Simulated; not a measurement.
# Zinc-blende MgS (metastable phase): properties by level of theory

| level (code) | lattice constant a (Å) | cohesive energy (eV/atom) |
|---|---|---|
| PBE-D3(BJ) | 5.627 | 3.98 |
| PBE-D4 | 5.637 | 3.93 |
| r²SCAN-D4 | 5.644 | 4.07 |
| B3LYP (VWN-RPA form) | 5.701 | 3.50 |
| r²SCAN0 | 5.645 | 3.92 |

The program's density-functional and Hartree–Fock values are scalar-relativistic unless marked +SOC, with PAW data made under PBE.

Free atoms are spin-polarised, in the lowest state found; at levels without +SOC their spin–orbit coupling is left out.

The program is a first-principles code.
